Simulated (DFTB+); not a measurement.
**C3H6O3 (dimethyl carbonate): DFTB2**

Aim: the energy change on altering one bond length of C3H6O3 (dimethyl carbonate) at DFTB2, from 2 runs. 

The calculation is run with DFTB+ 25.1.

7 further runs of the same task are left out: 7 set aside as unsound or not needed.

**1. The molecule**

C3H6O3: 12 atoms, total charge 0, spin state singlet. SMILES: `COC(=O)OC`. The shape is that of a PBE0-D4/def2-TZVP optimisation. This is one conformer, not always the lowest.

Bond lengths: C1–O2 1.423 Å, O2–C3 1.329 Å, C3–O4 1.202 Å, C3–O5 1.329 Å, O5–C6 1.423 Å, C1–H7 1.091 Å, C1–H8 1.091 Å, C1–H9 1.088 Å, C6–H10 1.088 Å, C6–H11 1.091 Å, C6–H12 1.091 Å. Some angles: C1–O2–C3 114.5°, O2–C3–O4 125.9°, O2–C3–O5 108.1°, O4–C3–O5 125.9°, C3–O5–C6 114.5°, O2–C1–H7 110.7°, O2–C1–H8 110.7°, O2–C1–H9 105.6°, O5–C6–H10 105.6°, O5–C6–H11 110.7°.

**2. Energy and gradient at DFTB2**

File dftb_in.hsd:

```
# DFTB2 energy and gradient
Geometry = GenFormat {
  12 C
  C O H
     1  1     -1.017900     -1.005500      1.821400
     2  2     -0.135100     -0.006600      1.323700
     3  1      0.006200     -0.004900      0.002600
     4  2     -0.534800     -0.753800     -0.765600
     5  2      0.849900      0.969100     -0.321400
     6  1      1.100600      1.093000     -1.716600
     7  3     -0.659600     -2.001700      1.559100
     8  3     -2.021000     -0.870500      1.414600
     9  3     -1.026200     -0.877500      2.901400
    10  3      1.798600      1.921000     -1.816600
    11  3      0.177200      1.306400     -2.256500
    12  3      1.539200      0.175900     -2.112100
}

Hamiltonian = DFTB {
  SCC = Yes
  SlaterKosterFiles = Type2FileNames {
    Prefix = "slakos/"
    Separator = ""
    Suffix = ".spl"
    LowerCaseTypeName = Yes
  }
  MaxAngularMomentum {
    C = "p"
    O = "p"
    H = "s"
  }
  SCCTolerance = 1e-08
  MaxSCCIterations = 300
  Filling = Fermi {
    Temperature [Kelvin] = 300
  }
  SpinPolarisation = Colinear {
    UnpairedElectrons = 0
  }
  SpinConstants {
    ShellResolvedSpin = No
    C = -0.023
    O = -0.028
    H = -0.072
  }
}

Analysis {
  PrintForces = Yes
}

Options {
  WriteResultsTag = Yes
}

ParserOptions {
  ParserVersion = 14
}
```

On the command line:

```console
dftb+ > run.log
```

Log:

```text
|  DFTB+ development version (commit: a23bfb2)

Reading input file 'dftb_in.hsd'
Parser version: 14

--------------------------------------------------------------------------------
Reading SK-files:
./slakos/cc.spl
./slakos/co.spl
./slakos/ch.spl
./slakos/oo.spl
./slakos/oh.spl
./slakos/hh.spl
Done.

Processed input in HSD format written to 'dftb_pin.hsd'

Starting initialization...
--------------------------------------------------------------------------------
OpenMP threads:              1
Chosen random seed:          1566225621
Current stacksize:           unlimited
Mode:                        Static calculation
Self consistent charges:     Yes
SCC-tolerance:                 0.100000E-07
Max. scc iterations:                    300
Shell resolved Hubbard:      No
Spin polarisation:           Yes
Nr. of up electrons:            18.000000
Nr. of down electrons:          18.000000
Periodic boundaries:         No
Electronic solver:           Relatively robust
Mixer:                       Broyden mixer
Mixing parameter:                  0.200000
Nr. of chrg. vec. in memory:            300
Max. SCC-cycles:                        300
Electronic temperature:              0.950045E-03 H      0.258520E-01 eV
Initial charges:             Set automatically (system chrg:   0.000E+00)
Included shells:             C:  s, p
                             O:  s, p
                             H:  s
Spin coupling constants:     C   1(s)-1(s):  -0.230000E-01
                             C   1(s)-2(p):  -0.230000E-01
                             C   2(p)-1(s):  -0.230000E-01
                             C   2(p)-2(p):  -0.230000E-01
                             O   1(s)-1(s):  -0.280000E-01
                             O   1(s)-2(p):  -0.280000E-01
                             O   2(p)-1(s):  -0.280000E-01
                             O   2(p)-2(p):  -0.280000E-01
                             H   1(s)-1(s):  -0.720000E-01
Extra options:
                             Mulliken analysis
                             Force calculation
Force type                   original

--------------------------------------------------------------------------------

***  Geometry step: 0

 iSCC Total electronic   Diff electronic      SCC error
    1   -0.17790381E+02    0.00000000E+00    0.55315587E+00
    2   -0.17798149E+02   -0.17790381E+02    0.28049288E+00
    3   -0.17815734E+02   -0.77678187E-02    0.15846127E+00
    4   -0.17822057E+02   -0.17584855E-01    0.29068931E-01
    5   -0.17822361E+02   -0.63230941E-02    0.13259091E-01
    6   -0.17822421E+02   -0.30400575E-03    0.15355048E-02
    7   -0.17822421E+02   -0.59840797E-04    0.11086042E-02
    8   -0.17822422E+02    0.51697508E-07    0.42299209E-03
    9   -0.17822422E+02   -0.59007326E-06    0.99465248E-04
   10   -0.17822422E+02   -0.46268131E-07    0.31377041E-04
   11   -0.17822422E+02   -0.28387639E-08    0.49309219E-06
   12   -0.17822422E+02   -0.31031888E-09    0.19968983E-06
   13   -0.17822422E+02   -0.60396133E-13    0.15683699E-07
   14   -0.17822422E+02   -0.10658141E-13    0.17663426E-09

Total Energy:                      -17.3631553917 H         -472.4755 eV
Extrapolated to 0K:                -17.3631553917 H         -472.4755 eV
Total Mermin free energy:          -17.3631553917 H         -472.4755 eV
Force related energy:              -17.3631553917 H         -472.4755 eV

--------------------------------------------------------------------------------
--------------------------------------------------------------------------------
SCC                                    +       0.03 ( 86.0%)       0.05 ( 90.2%)
--------------------------------------------------------------------------------
Missing                                +       0.01 ( 14.0%)       0.00 (  9.8%)
Total                                  =       0.04 (100.0%)       0.05 (100.0%)
--------------------------------------------------------------------------------
```

detailed.out:

```text
Fermi distribution function

Calculation with static geometry

********************************************************************************
 iSCC Total electronic   Diff electronic      SCC error
   14   -0.17822422E+02   -0.10658141E-13    0.17663426E-09
********************************************************************************

 Total charge:    -0.00000000

 Atomic gross charges (e)
 Atom           Charge
    1       0.03297038
    2      -0.29413550
    3       0.73233525
    4      -0.54029485
    5      -0.29419728
    6       0.03299255
    7       0.05649260
    8       0.05645800
    9       0.05222961
   10       0.05223030
   11       0.05648467
   12       0.05643428

Nr. of electrons (up):     18.00000000
Atom populations (up)
 Atom       Population
    1       1.98351481
    2       3.14706775
    3       1.63383237
    4       3.27014743
    5       3.14709864
    6       1.98350373
    7       0.47175370
    8       0.47177100
    9       0.47388519
   10       0.47388485
   11       0.47175767
   12       0.47178286

l-shell populations (up)
 Atom Sh.   l       Population
    1   1   0       0.60934889
    1   2   1       1.37416592
    2   1   0       0.85068448
    2   2   1       2.29638327
    3   1   0       0.48265787
    3   2   1       1.15117450
    4   1   0       0.86918221
    4   2   1       2.40096522
    5   1   0       0.85068798
    5   2   1       2.29641066
    6   1   0       0.60934260
    6   2   1       1.37416113
    7   1   0       0.47175370
    8   1   0       0.47177100
    9   1   0       0.47388519
   10   1   0       0.47388485
   11   1   0       0.47175767
   12   1   0       0.47178286

Orbital populations (up)
 Atom Sh.   l   m       Population  Label
    1   1   0   0       0.60934889  s
    1   2   1  -1       0.44121884  p_y
    1   2   1   0       0.47964419  p_z
    1   2   1   1       0.45330289  p_x
    2   1   0   0       0.85068448  s
    2   2   1  -1       0.80293554  p_y
    2   2   1   0       0.67433191  p_z
    2   2   1   1       0.81911582  p_x
    3   1   0   0       0.48265787  s
    3   2   1  -1       0.38770718  p_y
    3   2   1   0       0.36742666  p_z
    3   2   1   1       0.39604066  p_x
    4   1   0   0       0.86918221  s
    4   2   1  -1       0.77103251  p_y
    4   2   1   0       0.85069218  p_z
    4   2   1   1       0.77924052  p_x
    5   1   0   0       0.85068798  s
    5   2   1  -1       0.80405811  p_y
    5   2   1   0       0.67241203  p_z
    5   2   1   1       0.81994053  p_x
    6   1   0   0       0.60934260  s
    6   2   1  -1       0.49131221  p_y
    6   2   1   0       0.39300775  p_z
    6   2   1   1       0.48984117  p_x
    7   1   0   0       0.47175370  s
    8   1   0   0       0.47177100  s
    9   1   0   0       0.47388519  s
   10   1   0   0       0.47388485  s
   11   1   0   0       0.47175767  s
   12   1   0   0       0.47178286  s

Nr. of electrons (down):     18.00000000
Atom populations (down)
 Atom       Population
    1       1.98351481
    2       3.14706775
    3       1.63383237
    4       3.27014743
    5       3.14709864
    6       1.98350373
    7       0.47175370
    8       0.47177100
    9       0.47388519
   10       0.47388485
   11       0.47175767
   12       0.47178286

l-shell populations (down)
 Atom Sh.   l       Population
    1   1   0       0.60934889
    1   2   1       1.37416592
    2   1   0       0.85068448
    2   2   1       2.29638327
    3   1   0       0.48265787
    3   2   1       1.15117450
    4   1   0       0.86918221
    4   2   1       2.40096522
    5   1   0       0.85068798
    5   2   1       2.29641066
    6   1   0       0.60934260
    6   2   1       1.37416113
    7   1   0       0.47175370
    8   1   0       0.47177100
    9   1   0       0.47388519
   10   1   0       0.47388485
   11   1   0       0.47175767
   12   1   0       0.47178286

Orbital populations (down)
 Atom Sh.   l   m       Population  Label
    1   1   0   0       0.60934889  s
    1   2   1  -1       0.44121884  p_y
    1   2   1   0       0.47964419  p_z
    1   2   1   1       0.45330289  p_x
    2   1   0   0       0.85068448  s
    2   2   1  -1       0.80293554  p_y
    2   2   1   0       0.67433191  p_z
    2   2   1   1       0.81911582  p_x
    3   1   0   0       0.48265787  s
    3   2   1  -1       0.38770718  p_y
    3   2   1   0       0.36742666  p_z
    3   2   1   1       0.39604066  p_x
    4   1   0   0       0.86918221  s
    4   2   1  -1       0.77103251  p_y
    4   2   1   0       0.85069218  p_z
    4   2   1   1       0.77924052  p_x
    5   1   0   0       0.85068798  s
    5   2   1  -1       0.80405811  p_y
    5   2   1   0       0.67241203  p_z
    5   2   1   1       0.81994053  p_x
    6   1   0   0       0.60934260  s
    6   2   1  -1       0.49131221  p_y
    6   2   1   0       0.39300775  p_z
    6   2   1   1       0.48984117  p_x
    7   1   0   0       0.47175370  s
    8   1   0   0       0.47177100  s
    9   1   0   0       0.47388519  s
   10   1   0   0       0.47388485  s
   11   1   0   0       0.47175767  s
   12   1   0   0       0.47178286  s

Spin  up
Fermi level:                        -0.0893132003 H           -2.4303 eV
Band energy:                        -8.4055204529 H         -228.7258 eV
TS:                                  0.0000000000 H            0.0000 eV
Band free energy (E-TS):            -8.4055204529 H         -228.7258 eV
Extrapolated E(0K):                 -8.4055204529 H         -228.7258 eV
Input / Output electrons (up):     18.0000000000     18.0000000000

Spin  down
Fermi level:                        -0.0893132003 H           -2.4303 eV
Band energy:                        -8.4055204529 H         -228.7258 eV
TS:                                  0.0000000000 H            0.0000 eV
Band free energy (E-TS):            -8.4055204529 H         -228.7258 eV
Extrapolated E(0K):                 -8.4055204529 H         -228.7258 eV
Input / Output electrons (down):     18.0000000000     18.0000000000

Energy H0:                         -17.8645640180 H         -486.1195 eV
Energy SCC:                          0.0421424412 H            1.1468 eV
Energy SPIN:                         0.0000000000 H            0.0000 eV
Total Electronic energy:           -17.8224215767 H         -484.9728 eV
Repulsive energy:                    0.4592661850 H           12.4973 eV
Total energy:                      -17.3631553917 H         -472.4755 eV
Extrapolated to 0:                 -17.3631553917 H         -472.4755 eV
Total Mermin free energy:          -17.3631553917 H         -472.4755 eV
Force related energy:              -17.3631553917 H         -472.4755 eV

Non-constrained calculation

SCC converged

Total Forces
    1     -0.001470564032     -0.001108424147      0.004125367684
    2     -0.001299311439      0.004038735110      0.044010796208
    3     -0.007325556939     -0.010158033745     -0.010507963642
    4     -0.014012223565     -0.019393222348     -0.019874173963
    5      0.028363203177      0.033436020205     -0.005516763975
    6      0.002563858754      0.002690107581     -0.002493791862
    7      0.002816316373     -0.008252269332     -0.001600427470
    8     -0.008267383277      0.001012658502     -0.002750613416
    9     -0.003470262067     -0.003063298586      0.008755007967
   10      0.005388849163      0.005733357455     -0.006031182541
   11     -0.007200069330      0.002137431734     -0.004653463273
   12      0.003913143184     -0.007073062430     -0.003462791718

Maximal derivative component:        0.440108E-01 au

Dipole moment:    0.13566842    0.18788229    0.19299188 au
Dipole moment:    0.34483476    0.47754917    0.49053648 Debye
```

Run time: 0.16 s. Hardware: 1 thread of Intel Xeon Platinum 8175M at 2.50GHz (Skylake/Cascade Lake), shared host.

(Continued in part 2 of 2.)
